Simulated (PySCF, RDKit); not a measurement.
Pair of molecules: C2H2 (SMILES C#C) (first 4 atoms) with C2H2 (SMILES C#C); geometry from B3LYP-D3(BJ)/def2-TZVP, rigid monomers moved along the line of their centres of mass till C2···H7 is 3.13 Å.
(charge 0, multiplicity 1):
```xyz
8

C      0.738    -0.131    -0.667
C     -0.435     0.098    -0.750
H      1.779    -0.334    -0.595
H     -1.475     0.301    -0.825
C     -0.138     0.014     3.422
C     -0.223     0.023     4.616
H     -0.063     0.006     2.359
H     -0.298     0.030     5.676
```

Interaction energies are E(AB) − E(A) − E(B) at the monomers' geometry in the complex; basis-set methods are counterpoise corrected. Rows marked so take none.

Rows in 3-21G, 6-31G* carry no dispersion term and start afresh at each structure (6-31G* with six Cartesian d functions).

Codes used: PySCF for 3-21G rows, 6-31G* rows; RDKit for the force fields. Values without a source in brackets are computed.

### Question
One of these levels gives -67.4 meV for the interaction energy. Which one is it?
A) HF/3-21G (no counterpoise)
B) MMFF94
C) B3LYP/6-31G*

### Answer
A, HF/3-21G (no counterpoise). The others give -17.9 (MMFF94), -39.2 (B3LYP/6-31G*)
